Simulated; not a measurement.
Two isomers of C3H7NO: A = `COC(C)=N`, B = `C=NC(C)O`.

Computed with an electronic-structure code on PBE0-D4/def2-TZVP structures; ΔE is electronic, products minus reactants. CCSD(T)/CBS is the MP2 limit (def2-TZVPP, def2-QZVPP) plus CCSD(T) − MP2 in def2-TZVPP, frozen cores. Functionals use def2-TZVPP. B3LYP here is the variant with VWN-RPA as its local correlation; programs differ in this. Each species was taken in one conformer, which may not be the lowest.

Problem. Which isomer does CCSD(T)/CBS put lower? Give the gap. (Estimate.)

Solution. The calculation gave: A, by 10.0 kcal/mol.

Problem. Give E(B) − E(A) in kcal/mol with B3LYP, r2SCAN-D4, CCSD(T)/def2-TZVPP, PBE0-D4, ωB97M-V, HF/def2-TZVPP, B3LYP-D4. (Estimate.)

Solution. Computed: B3LYP 12.4, r2SCAN-D4 13.4, CCSD(T)/def2-TZVPP 10.2, PBE0-D4 12.5, ωB97M-V 11.8, HF/def2-TZVPP 12.3, B3LYP-D4 12.2. None reverses the order clearly.

Largest T1 diagnostic: 0.013.

In def2-TZVPP, CCSD(T) changes the Hartree–Fock value by −2.1 kcal/mol (the triples alone add +0.0 kcal/mol) and MP2 changes it by −1.7 kcal/mol.

Wall-clock times of runs on species here (12 atoms): PBE0-D4/def2-TZVPP single point (2 runs), 2 to 2.6 s each; CCSD(T)/def2-TZVPP single point (2 runs), 99 s to 2.4 min each. They ran on 4 threads of Arm Neoverse V2 or Intel Xeon Platinum 8259CL. The hosts were shared, so the times are rough. The program was a development build.
